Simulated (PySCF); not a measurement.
Isomers of C3H3N, one conformer each. Theory: core-valence-separated Tamm–Dancoff BHandHLYP/aug-pcX-1 (pcseg-1 on H) in PySCF, non-relativistic, gas phase, PBE0-D3(BJ)/def2-SVP geometry. No empirical shift is added; at this level the pattern usually sits a few eV under experiment.

P. `C([N+]#[C-])=C`
Q. `[H]/N=C/C#C`

Main lines, eV (oscillator strength):
1. C K: 282.8 (0.058), 283.1 (0.018), 283.2 (0.072), 283.6 (0.066), 283.8 (0.050); N K: 395.6 (0.059), 399.9 (0.017), 401.9 (0.006), 402.1 (0.006)
2. C K: 282.3 (0.060), 282.8 (0.076), 283.2 (0.082), 283.8 (0.058), 286.3 (0.011); N K: 398.6 (0.030), 398.8 (0.046), 401.2 (0.025)
Listed: the first five lines at most of each edge with a tenth or more of its strongest line's intensity; roots within 0.03 eV on the same or equivalent atoms are summed. Only the lowest roots were sought, and the top ones are left out.

Problem. Which spectrum belongs to which isomer?

Solution. 1 = Q, 2 = P.
- P: first C line listed at 282.3 eV, hole on the terminal =CH2 carbon (1s→π*); first N line listed at 398.6 eV, hole on the isocyanide nitrogen (1s→π*).
- Q: first C line listed at 282.8 eV, hole on the terminal alkyne carbon (1s→π*); first N line listed at 395.6 eV, hole on the imine nitrogen (1s→π*).

Problem. What are the ground-state energies of the isomers at BHandHLYP/aug-pcX-1 (pcseg-1 on H), relative to the lowest?

Solution. P 0.0, Q 61.8 kJ/mol (electronic energies on these geometries, no dispersion or zero-point terms).

Run times: of two timed runs behind this (inputs of 7 atoms), the shorter took 5.6 s of wall time and the longer 10 s, on one thread of Intel Xeon Platinum 8259CL (where recorded). Some hosts were shared with other jobs, which can slow a run.
